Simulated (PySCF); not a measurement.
An unknown is described by computed data only.

Formula: CHF3O.

* NMR, other nuclei: isotropic shieldings of nuclei other than C and H, by class: 214 (1 O), 244 (3 F) ppm [GIAO B97-2/pcSseg-2]
* 13C NMR: chemical shifts (computed TMS as zero) by class: 133.7 (1 C) ppm [GIAO B97-2/pcSseg-2]
* 1H NMR: chemical shifts (computed TMS as zero) by class: 3.38 (1 H) ppm [GIAO B97-2/pcSseg-2]
* Dipole: 1.98 D [B97-2/pcSseg-2]
* Rotational structure: rotational constants A, B, C: 5.741, 5.664, 5.638 GHz [PBE0-D3(BJ)/def2-TZVP]

The electronic properties come from PySCF, for the isolated species, density fitting. Levels stand in brackets. Isolated species at its PBE0-D3(BJ)/def2-TZVP geometry, gas phase. NMR classes are plain means over equivalent atoms (diastereotopic ones count apart unless rotation or inversion swaps them), as if these changed places fast.

Question: What is the compound? Reason from the data.

Answer: Numbering: `[OH:1][C:2]([F:3])([F:4])[F:5]`. Its formula, CHF3O, gives 0 degrees of unsaturation, so no ring and no π bond. The one carbon: CF3 carbon [C2] (133.7 ppm). The one hydrogen (3.38 ppm): hydroxyl hydrogen. The other shieldings belong to: 214 ppm, alcohol oxygen [O1]; 244 ppm, fluorine of a CF3 group [F3/F4/F5]. The optimised geometry has point group Cs and is a nearly spherical top. Structure: `OC(F)(F)F`. The assignments are read from this structure; whether some other isomer fits the data as well wasn't checked.

Conformer computed: `[OH:1][C:2]([F:3])([F:4])[F:5]`: H–O1–C2–F3 -60°.

Wall time of the runs with 6 atoms in the input: B97-2/pcSseg-2 NMR shielding, 18 s; PBE0-D3(BJ)/def2-TZVP geometry optimisation, 1.9 min. They ran on one thread of Arm Neoverse N1. Each time covers all that its run computed. The hosts were shared with other jobs.
